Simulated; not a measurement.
Other spins and charges of H$_{3}$Ge–Ge, doublet at one geometry

Geometry (PBE0/def2-TZVP stationary point for this spin, not checked as a minimum):

```xyz
5

Ge   -0.0020    0.0000    1.2075
Ge   -0.0014    0.0000   -1.2815
H     1.5002    0.0000    1.5882
H    -0.6286    1.2435    1.8741
H    -0.6287   -1.2435    1.8741
```

Basis cc-pVDZ. Correlated methods freeze the noble-gas cores and the filled d shells of p-block atoms. Prefix R: restricted or restricted open-shell reference; prefix U: unrestricted. No spin–orbit coupling is included, and no scalar relativity.

Gaps are energies of the second state less the first, at fixed atoms, for a selection of the levels run; each method lands on the state that its own search finds for that charge and spin.

Unrestricted rows (U, and Kohn–Sham where it breaks symmetry) aren't spin-pure: their determinants' ⟨S²⟩ exceeds S(S+1) by up to 0.25, so they mix in states of higher spin. For open shells CISD is restricted-active-space CI with the open shells as a complete middle space. A value is left out where its run failed or describes another state than the reference as far as symmetry and spin tell, or, spin-broken singlets apart, can't be checked.

Removing an electron, to the singlet: 7.389 eV at UCCSDT(Q).

```tsv
level	gap (eV)	error (meV)	⟨S²⟩ where 0.1 over S(S+1) (first / second)
UHF	7.182	-207	– / 0.25
UMP2	7.499	110	– / 0.22
CISD	7.355	-34	– / –
UCCSD	7.388	-1	– / 0.22
UCCSD(T)	7.390	1	– / 0.22
BCCD(T)	7.386	-3	– / –
UCCSDT	7.390	1	– / 0.22
PBE	7.469	80	– / –
r2SCAN	7.725	336	– / –
PBE0	7.615	226	– / –
B3LYP	7.565	176	– / –
wB97M-V	7.521	132	– / –
B2PLYP	7.468	79	– / –
RPA-PBE	7.567	178	– / –
```

Removing an electron, to the triplet: 8.511 eV at UCCSDT(Q).

```tsv
level	gap (eV)	error (meV)
UHF	7.839	-672
UMP2	8.414	-97
CISD	8.379	-132
UCCSD	8.490	-21
UCCSD(T)	8.510	-1
r2SCAN	8.790	279
PBE0	8.756	245
B3LYP	8.821	310
B2PLYP	8.657	146
RPA-PBE	8.675	164
```

Quartet less doublet: 1.039 eV at UCCSDT(Q).

```tsv
level	gap (eV)	error (meV)
UHF	0.638	-401
UMP2	0.918	-121
CISD	0.938	-101
UCCSD	1.031	-8
UCCSD(T)	1.039	0
BCCD(T)	1.053	14
UCCSDT	1.039	0
SPW92	1.436	397
PBE	1.292	253
r2SCAN	1.145	106
PBE0	1.220	181
B3LYP	1.425	386
wB97M-V	1.346	307
B2PLYP	1.292	253
RPA-PBE	1.248	209
```

In so small a basis the reference is far from its limit while semilocal and hybrid functionals are nearer theirs (RPA and double hybrids share part of the reference's basis error), so the functionals' errors here hold much of the reference's basis and frozen-core error, which can add to them or hide them.

Full CI isn't at hand for all of this; UCCSDT(Q) serves as the reference, and is uncertain by the last step of the cluster series or more. The frozen core follows each run's orbitals, which can shift R against U totals by a few meV for light atoms and by up to 0.1 eV past Ca.

Timing: 95 timed runs behind this (inputs of 5 atoms) took 1.4 s to 3.6 min of wall time each (median 15 s), on one thread of Arm Neoverse V1. For example: SPW92/cc-pVDZ (2 runs), 1.4 to 5.5 s each; B2PLYP/cc-pVDZ (6 runs), 4.5 to 17 s each; B3LYP/cc-pVDZ (6 runs), 4.2 to 15 s each; BCCD(T)/cc-pVDZ (6 runs), 2.3 to 34 s each; r2SCAN/cc-pVDZ (6 runs), 8 to 45 s each; CCSDT(Q)/cc-pVDZ (12 runs), 10 s to 3.6 min each. Launch command: `dft run in.yaml --threads 1 --pin off --events-out ev --progress --plain --max-ram 2393MiB`. This isn't a like-for-like benchmark. The hosts were shared, so the times are rough. The program was a development build.
